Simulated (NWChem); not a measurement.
# U-wB97X/STO-6G run of C3H7O (SMILES C[C](C)O)

What is the energy difference between two shapes of C3H7O at U-wB97X/STO-6G? 

Program for the calculation: NWChem 7.3.0.

7 further runs of the same task are left out: 5 that didn't finish, 2 set aside as unsound or not needed.

## Step 1: The system as given

The species is C3H7O (11 atoms), meant as a doublet with charge 0. SMILES: `C[C](C)O`. The shape is that of a GFN2-xTB optimisation. This is one conformer, not always the lowest.

Bond lengths: C1–C2 1.488 Å, C2–C3 1.486 Å, C2–O4 1.384 Å, C1–H5 1.092 Å, C1–H6 1.087 Å, C1–H7 1.100 Å, C3–H8 1.089 Å, C3–H9 1.098 Å, C3–H10 1.087 Å, O4–H11 0.963 Å. Some angles: C1–C2–C3 121.2°, C1–C2–O4 118.7°, C3–C2–O4 114.6°, C2–C1–H5 111.1°, C2–C1–H6 109.8°, C2–C1–H7 112.3°, C2–C3–H8 110.5°, C2–C3–H9 112.0°, C2–C3–H10 109.3°, C2–O4–H11 109.2°.

## Step 2: Energy and one-electron properties at U-wB97X/STO-6G

mol.nw reads:

```
start mol
title "C3H7O"
memory total 2200 mb

geometry noautoz
  C    -0.512240    0.840840   -0.814540
  C    -0.222720   -0.319520    0.070520
  C     0.776370   -0.221980    1.166150
  O    -0.412620   -1.597650   -0.425390
  H    -1.476560    0.723930   -1.312630
  H    -0.535700    1.755520   -0.226960
  H     0.249630    0.969330   -1.597200
  H     0.506210    0.573110    1.860260
  H     1.782700   -0.002090    0.787360
  H     0.816500   -1.167200    1.700450
  H    -0.971570   -1.554280   -1.208020
end

basis "ao basis"
  C library STO-6G
  O library STO-6G
  H library STO-6G
end

dft
  xc wb97x
  mult 2
  grid medium
  direct
  iterations 200
  mulliken
  print medium
end

property
  quadrupole
  mulliken
  electrondensity
  esp
end

task dft property
```

Launch:

```bash
$ nwchem mol.nw > mol.out
```

The program printed:

```text
[...]
          Wavefunction type:  spin polarized.
          No. of atoms     :    11
          No. of electrons :    33
[...]
          Charge           :     0
          Spin multiplicity:     2
[...]
          AO basis - number of functions:    27
[...]
              XC Information
              --------------
                       wb97x  Method XC Functional
                     Hartree-Fock (Exact) Exchange  1.000
                         wb97x Exchange Functional  1.000
                      wb97x Correlation Functional  1.000
[...]
 d= 0,ls=0.0,diis     1   -192.9927679085 -3.19D+02  1.42D-02  8.02D-02     1.7
[...]
 d= 0,ls=0.0,diis     8   -193.0534617522 -3.27D-08  3.54D-06  3.03D-09    11.8
[...]
         Total DFT energy =     -193.053461752169
      One electron energy =     -511.374071461131
           Coulomb energy =      220.121515247238
    Exchange-Corr. energy =      -27.669572735947
 Nuclear repulsion energy =      125.868667197671
[...]
      Total Density - Mulliken Population Analysis
     ---------------------------------------------
    Atom       Charge   Shell Charges
 -----------   ------   -------------------------------------------------------
    1 C    6     6.26   1.99  1.18  3.08
    2 C    6     5.93   1.99  1.14  2.80
    3 C    6     6.25   1.99  1.18  3.08
    4 O    8     8.26   2.00  1.83  4.44
    5 H    1     0.93   0.93
    6 H    1     0.91   0.91
    7 H    1     0.93   0.93
    8 H    1     0.92   0.92
    9 H    1     0.93   0.93
   10 H    1     0.91   0.91
[...]
      <S2> =      0.7529 (Exact =     0.7500)
[...]
```

Wall time 13 s (1 thread of AMD EPYC 9R45 (Zen 5), shared host); peak memory 0.12 GiB.

Atomic charges (e):

| atom | Mulliken | Löwdin |
| --- | --- | --- |
| C1 | -0.258 | -0.160 |
| C2 | +0.072 | +0.020 |
| C3 | -0.250 | -0.150 |
| O4 | -0.265 | -0.150 |
| H5 | +0.072 | +0.040 |
| H6 | +0.087 | +0.050 |
| H7 | +0.074 | +0.040 |
| H8 | +0.080 | +0.050 |
| H9 | +0.075 | +0.040 |
| H10 | +0.089 | +0.050 |
| H11 | +0.224 | +0.160 |

## Step 3: The distorted shape at the same level

nw.nw reads:

```
start nw
title "C3H7O"
memory total 2200 mb
geometry units angstrom noautoz
 C     -0.479008     0.834952    -0.822330
 C     -0.222514    -0.347788     0.177522
 C      0.804906    -0.198166     1.151626
 O     -0.461386    -1.528641    -0.350988
 H     -1.435486     0.706310    -1.315411
 H     -0.594537     1.715370    -0.188949
 H      0.183934     0.860721    -1.552130
 H      0.518982     0.519643     1.857238
 H      1.794634     0.059592     0.873118
 H      0.803198    -1.172642     1.694298
 H     -1.021499    -1.603908    -1.203887
end
basis cartesian
 C library STO-6G
 O library STO-6G
 H library STO-6G
end
dft
 xc wb97x
 mult 2
 grid medium
 direct
 maxiter 200
 mulliken
 print low
end
property
 quadrupole
 mulliken
 electrondensity
 esp
end
task dft property
```

Launch:

```bash
$ nwchem nw.nw > nw.out
```

The program printed:

```text
[...]
 d= 0,ls=0.0,diis     1   -192.9570682686 -3.21D+02  1.29D-02  7.10D-02     1.7
[...]
 d= 0,ls=0.0,diis     8   -193.0107069240 -3.06D-08  2.68D-06  1.92D-09    11.8
[...]
         Total DFT energy =     -193.010706924029
      One electron energy =     -514.969028800128
           Coulomb energy =      221.916466874354
    Exchange-Corr. energy =      -27.718554814433
 Nuclear repulsion energy =      127.760409816178
[...]
      Total Density - Mulliken Population Analysis
     ---------------------------------------------
    Atom       Charge   Shell Charges
 -----------   ------   -------------------------------------------------------
    1 C    6     6.29   1.99  1.17  3.12
    2 C    6     5.91   1.99  1.12  2.79
    3 C    6     6.27   1.99  1.16  3.12
    4 O    8     8.26   2.00  1.79  4.47
    5 H    1     0.93   0.93
    6 H    1     0.92   0.92
    7 H    1     0.91   0.91
    8 H    1     0.91   0.91
    9 H    1     0.91   0.91
   10 H    1     0.91   0.91
[...]
      <S2> =      0.7523 (Exact =     0.7500)
[...]
```

Run time: 12 s. Hardware: 1 thread of AMD EPYC 9R45 (Zen 5), shared host; peak memory 0.12 GiB.

Atomic charges (e):

| atom | Mulliken | Löwdin |
| --- | --- | --- |
| C1 | -0.290 | -0.180 |
| C2 | +0.090 | +0.020 |
| C3 | -0.275 | -0.170 |
| O4 | -0.259 | -0.130 |
| H5 | +0.067 | +0.040 |
| H6 | +0.084 | +0.050 |
| H7 | +0.092 | +0.050 |
| H8 | +0.092 | +0.050 |
| H9 | +0.085 | +0.050 |
| H10 | +0.088 | +0.060 |
| H11 | +0.225 | +0.170 |

## Step 4: Summary of results

At U-wB97X/STO-6G:

| quantity | value |
| --- | --- |
| first shape: total energy | -193.05346 Eh |
| first shape: dipole moment | 1.32 D |
| first shape: HOMO energy (highest over α and β) | -4.23 eV |
| first shape: LUMO energy (lowest over α and β) | 5.68 eV |
| first shape: ⟨S²⟩ | 0.753 |
| distorted shape: total energy | -193.01071 Eh |
| distorted shape: ⟨S²⟩ | 0.752 |
| energy change with the atoms displaced | 1.163 eV |

With the atoms displaced the energy rises by 1.16 eV (112 kJ/mol). The first shape isn't relaxed at this level, so the change isn't measured from a minimum. The minimal basis adds a large error of its own. Mulliken charges (first shape) run from -0.26 on O4 to +0.22 on H11; they depend strongly on the basis. Mulliken charges (distorted shape) run from -0.29 on C1 to +0.23 on H11.
